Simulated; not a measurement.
## Molecular dynamics of C₂H₃S, charge +1

input.yaml

```yaml
crystal:
  periodic: [false, false, false]
  atoms:
    - { symbol: C, position_ang: [-0.669154, 0.017325, -0.846881] }
    - { symbol: C, position_ang: [0.155458, -0.205881, 0.159344] }
    - { symbol: S, position_ang: [1.179938, -0.677867, 1.371093] }
    - { symbol: H, position_ang: [-1.782186, 0.016977, -0.702975] }
    - { symbol: H, position_ang: [-0.286704, 0.240031, -1.878249] }
    - { symbol: H, position_ang: [1.402638, 0.609416, 1.897669] }
total_charge: 1
magnetization:
  spin_polarized: true
basis:
  gaussian: { orbitals: STO-3G }
hamiltonian:
  xc: blyp
  dispersion: d4
md:
  timestep: 0.5
  n_steps: 266
  ensemble: nvt_langevin
  temperature: 700.0
  initial_velocities: maxwell_boltzmann
  seed: 252275
  friction: 0.005
```

Launched with:

```bash
$ dft run input.yaml --threads 1 --pin off --max-ram 2048MiB --backend cpu --events-out ev --progress --plain --runs-dir out
```

It starts from a relaxed structure.

Output, in part (step lines, the closing report, with atoms numbered from 0):

```
md step     0: t =     0.00 fs  T =   583.3 K  F+E_penalty+E_count = -12802.19742987 eV  E_kin = 0.452410 eV  (26 SCF iters)
[... lines left out ...]
Total energy: -12801.85139534 eV, -470.4593613722 hartree
Atom 0 at    -0.918584    -0.193050    -0.555787 Å, force     1.116149    -2.286894    -0.061769 eV/Å
Atom 1 at     0.235939    -0.646511     0.056712 Å, force    -3.021209     1.590235    -0.988456 eV/Å
Atom 2 at     1.321730    -0.815508     1.309631 Å, force    -0.293331    -0.444407    -0.210116 eV/Å
Atom 3 at    -1.052907     0.858809    -0.903835 Å, force     0.411413     0.375073     0.031946 eV/Å
Atom 4 at    -1.731375    -0.893613    -1.045902 Å, force     1.248943     0.695014     1.221551 eV/Å
Atom 5 at     2.281748    -1.416291     0.495818 Å, force     0.538034     0.070978     0.006845 eV/Å
Dipole moment:     0.000610    -0.036816    -0.240885 e Å
```

The steps, from the saved trajectory:

```
time (fs)  T (K)  potential energy less start (eV)
      0.0    583                             0.000
      4.0    330                             0.156
      8.0    229                             0.244
     12.0    358                             0.151
     16.0    348                             0.146
     20.0    469                             0.150
     24.0    278                             0.303
     28.0    232                             0.270
     32.0    326                             0.150
     36.0    394                             0.085
     40.0    329                             0.160
     44.0    284                             0.202
     48.0    348                             0.143
     52.0    289                             0.138
     56.0    282                             0.167
     60.0    267                             0.172
     64.0    290                             0.172
     68.0    193                             0.219
     72.0    240                             0.210
     76.0    341                             0.157
     80.0    250                             0.212
     84.0    287                             0.213
     88.0    193                             0.243
     92.0    243                             0.239
     96.0    412                             0.162
    100.0    432                             0.115
    104.0    406                             0.153
    108.0    384                             0.187
    112.0    623                             0.078
    116.0    453                             0.191
    120.0    649                             0.118
    124.0    534                             0.218
    128.0    479                             0.308
    132.0    470                             0.339
```

All steps were run. The mean temperature of the second half is 45 % below the set value. A run of 0.13 ps of so small a system gives no equilibrium averages. Limits of this set-up: minimal basis, the dipole of an ion depends on the origin.

The same pairs are bonded in the first frame and the last. Pairs count as bonded within 1.25 times the sum of covalent radii (0.12 Å more for H–H).

Last frame:

```xyz
6
Properties=species:S:1:pos:R:3
C -0.919 -0.193 -0.556
C 0.236 -0.646 0.057
S 1.322 -0.816 1.310
H -1.053 0.859 -0.904
H -1.731 -0.894 -1.046
H 2.282 -1.416 0.496
```

Run time: 4.5 min on 1 thread of Arm Neoverse V1, with other jobs on the host, peak memory 0.18 GiB.
